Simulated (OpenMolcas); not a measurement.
**doublet BF+ at 3 levels**

Aim: a comparison of 3 runs (UM06-2X/STO-3G, UPBE0/STO-3G, USVWN5/STO-3G) of doublet BF+. 

The results are computed with OpenMolcas 26.06.

1 further run of the same task is left out (set aside as unsound or not needed).

## 1. The molecule

BF+: 2 atoms, total charge +1, spin state doublet. As SMILES of the parent species, `[B]F`. The coordinates come from a GFN2-xTB relaxation. That shape belongs to the parent species and isn't relaxed for this state.

Bond lengths: B1–F2 1.244 Å.

## 2. A single-point energy at UM06-2X/STO-3G (run 1)

job.input

```
&GATEWAY
BasLib=$CurrDir
Coord
2
angstrom
B        0.000000       0.000000       0.000000
F        0.000000       0.000000       1.244390
Basis=STO-3G
Group=NoSym
&SEWARD
GridInput
Grid=UltraFine
End of Grid
&SCF
UHF
Charge=1
Spin=2
KSDFT=M062X
Thresholds=1e-10 1e-07 1e-07 1e-05
PrOrbitals=1 1
```

The basis set STO-3G is read from a file made from the Basis Set Exchange's data (not shown).

The run is started by

```sh
$ export MOLCAS_MEM=1860
$ pymolcas job.input > job.log
```

The log of the run:

```text
--- Start Module: gateway ---
[...]
--- Stop Module: gateway /rc=_RC_ALL_IS_WELL_ ---
--- Start Module: seward ---
[...]
      Basis functions           10
--- Stop Module: seward /rc=_RC_ALL_IS_WELL_ ---
--- Start Module: scf ---
[...]
       Convergence after  16 Iterations
[...]
::    Total KS-DFT energy                            -122.5792432829
[...]
      Total spin, S                                     0.5044950228
[...]
      Total electronic charge=   13.000000
      Total            charge=    1.000000
[...]
      Dipole Moment (debye):
      Origin of the operator (angstrom)=    0.0000    0.0000    0.7878
                   X=  1.0829E-16               Y= -2.3179E-16               Z= -2.9321E+00           Total=  2.9321E+00
      Center of Charge (angstrom)
[...]
--- Stop Module: scf /rc=_RC_ALL_IS_WELL_ ---
[...]
```

It took 5.1 s on 1 thread of Arm Neoverse V2, shared host; peak memory 0.36 GiB.

## 3. The energy at UPBE0/STO-3G (run 2)

job.inp

```
&GATEWAY
  BASLIB=$CurrDir
  COORD
  2
  angstrom
  B        0.000000       0.000000       0.000000
  F        0.000000       0.000000       1.244390
  BASIS=STO-3G
  GROUP=NoSym

&SEWARD
  GRIDINPUT
  Grid=UltraFine
  End of Grid

&SCF
  UHF
  CHARGE=1
  SPIN=2
  KSDFT=PBE0
  THRESHOLDS=1e-10 1e-07 1e-07 1e-05
  PRORBITALS=1 1
```

The basis set STO-3G is read from a file made from the Basis Set Exchange's data (not shown).

The run is started by

```sh
$ export MOLCAS_MEM=1860
$ pymolcas job.inp > job.log
```

The log of the run:

```text
--- Start Module: gateway ---
[...]
--- Stop Module: gateway /rc=_RC_ALL_IS_WELL_ ---
--- Start Module: seward ---
[...]
      Basis functions           10
--- Stop Module: seward /rc=_RC_ALL_IS_WELL_ ---
--- Start Module: scf ---
[...]
       Convergence after  16 Iterations
[...]
::    Total KS-DFT energy                            -122.4552105702
[...]
      Total spin, S                                     0.5047411874
[...]
      Total electronic charge=   13.000000
      Total            charge=    1.000000
[...]
      Dipole Moment (debye):
      Origin of the operator (angstrom)=    0.0000    0.0000    0.7878
                   X= -9.5479E-17               Y=  2.0814E-16               Z= -2.8007E+00           Total=  2.8007E+00
      Center of Charge (angstrom)
[...]
--- Stop Module: scf /rc=_RC_ALL_IS_WELL_ ---
[...]
```

It took 4.2 s on 1 thread of Arm Neoverse V2, shared host; peak memory 0.37 GiB.

## 4. A single-point energy at USVWN5/STO-3G (run 3)

job.inp

```
&GATEWAY
  BasLib=$CurrDir
  Coord
  2
  angstrom
  B        0.000000       0.000000       0.000000
  F        0.000000       0.000000       1.244390
  Basis=STO-3G
  Group=NoSym

&SEWARD
  GridInput
  Grid=UltraFine
  End of Grid

&SCF
  UHF
  Charge=1
  Spin=2
  KSDFT=SVWN5
  Thresholds=1e-10 1e-07 1e-07 1e-05
  PrOrbitals=1 1
```

The basis set STO-3G is read from a file made from the Basis Set Exchange's data (not shown).

The run is started by

```sh
$ export MOLCAS_MEM=1860
$ pymolcas job.inp > job.log
```

The log of the run:

```text
--- Start Module: gateway ---
[...]
--- Stop Module: gateway /rc=_RC_ALL_IS_WELL_ ---
--- Start Module: seward ---
[...]
      Basis functions           10
--- Stop Module: seward /rc=_RC_ALL_IS_WELL_ ---
--- Start Module: scf ---
[...]
       Convergence after  15 Iterations
[...]
::    Total KS-DFT energy                            -121.6354557469
[...]
      Total spin, S                                     0.5040552073
[...]
      Total electronic charge=   13.000000
      Total            charge=    1.000000
[...]
      Dipole Moment (debye):
      Origin of the operator (angstrom)=    0.0000    0.0000    0.7878
                   X= -3.7070E-16               Y= -1.3963E-16               Z= -2.5453E+00           Total=  2.5453E+00
      Center of Charge (angstrom)
[...]
--- Stop Module: scf /rc=_RC_ALL_IS_WELL_ ---
[...]
```

It took 3.3 s on 1 thread of Arm Neoverse V2, shared host; peak memory 0.37 GiB.

## 5. The series

```
run           level  energy (Eh)  HOMO energy (eV)  LUMO energy (eV)   ⟨S²⟩  wall time
  1  UM06-2X/STO-3G  -122.579243            -19.72            -15.41  0.759      5.1 s
  2    UPBE0/STO-3G  -122.455211            -18.53            -11.96  0.760      4.2 s
  3   USVWN5/STO-3G  -121.635456            -16.47            -13.45  0.758      3.3 s
```

## 6. Results

| quantity | value |
| --- | --- |
| run 3: total energy | -121.63546 Eh |
| run 3: HOMO energy (highest over α and β) | -16.47 eV |
| run 3: LUMO energy (lowest over α and β) | -13.45 eV |
| run 3: ⟨S²⟩ | 0.758 |

What this shows: Totals of different functionals can't be ranked against each other. In runs 1, 2, 3 the basis is minimal, so the values are rough. All runs together took 13 s, the longest 5.1 s.
